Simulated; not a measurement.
Basis-set extrapolation for C₃H₈O₂, SMILES `COCCO` (PBE0-D4/def2-TZVP geometry, frozen core). Multiplicity 1, RHF reference.

```
                      def2-TZVPP   def2-QZVPP
                 HF  -268.069541  -268.082435
    MP2 correlation    -1.001102    -1.073256
CCSD(T) correlation    -1.078411      not run
```

Energies in hartree. Use E(X) = E(∞) + A·exp(−7.88·√X) for Hartree–Fock and E(X) = E(∞) + B·X^(−2.97) for correlation, with X = 3 and 4, and add CCSD(T) minus MP2 of the smaller set to the MP2 limit.

Q: What is the CCSD(T) energy at the basis-set limit?

A: HF limit: -268.082435 + (-0.012894) × 0.13774 = -268.08421. MP2 limit: -1.073256 + (-0.072154) × 0.74074 = -1.12670. Higher-order term: -1.078411 − (-1.001102) = -0.07731. Total: -269.28822 hartree, 88.0 kcal/mol below CCSD(T)/def2-TZVPP.

Wall times of runs on this molecule (13 atoms): PBE0-D4/def2-TZVPP single point, 2.6 s; CCSD(T)/def2-TZVPP single point, 2.4 min. They ran on 4 threads of Intel Xeon Platinum 8375C. The hosts were shared with other jobs. The program was a development build.
